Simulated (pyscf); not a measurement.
`[BH2][OH]` + `[OH][SiH3]` + `[NH3]` -> `[BH2][O][SiH3]` + `[OH2]` + `[NH3]` (multi-bond step; singlet surface; B–O, H–O, H–N broken, B–O, H–O, H–N formed). Single points on ωB97X-D3(BJ)/def2-SVP structures (PySCF, gas phase). Energies in kcal/mol from the separated reactants.

```csv
level,barrier,reaction energy
PBE/def2-TZVP,?,+2.6
r²SCAN/def2-TZVP,?,?
B3LYP-D3(BJ)/def2-TZVP,-15.8,+1.3
PBE0-D3(BJ)/def2-TZVP,-19.8,+1.7
ωB97M-D3(BJ)/def2-TZVP,-15.3,+1.7
HF/def2-TZVP,5.7,+1.1
```

Q: What belongs in the gaps?

A: 
- PBE/def2-TZVP, barrier: -17.7
- r²SCAN/def2-TZVP, barrier: -19.0
- r²SCAN/def2-TZVP, reaction energy: +2.1

On the reactant side the descent ends in an adduct with a B–O contact (not fully relaxed), 18.4 kcal/mol under the separated species and 2.3 kcal/mol under the saddle at ωB97X-D3(BJ)/def2-TZVP. On the product side the descent ends in an adduct with a B–O contact, 22.6 kcal/mol under the separated species and 5.7 kcal/mol under the saddle at ωB97X-D3(BJ)/def2-TZVP. At PBE, r²SCAN, B3LYP-D3(BJ), PBE0-D3(BJ), ωB97M-D3(BJ) the saddle lies under the separated reactants, which points to a path from their complex (located at ωB97X-D3(BJ) alone). At PBE, r²SCAN, B3LYP-D3(BJ), PBE0-D3(BJ), ωB97M-D3(BJ) the saddle lies under the separated products, which points to a path from their complex (located at ωB97X-D3(BJ) alone), and parting the products costs more than the saddle. What is counted as formed (B–O) is already present as a longer contact in the reactant adduct; forming that adduct is a step of its own. What is counted as broken (B–O) persists as a longer contact in the product adduct; parting that adduct is a step of its own. This is the saddle that the search found; another between the same sides may lie lower.
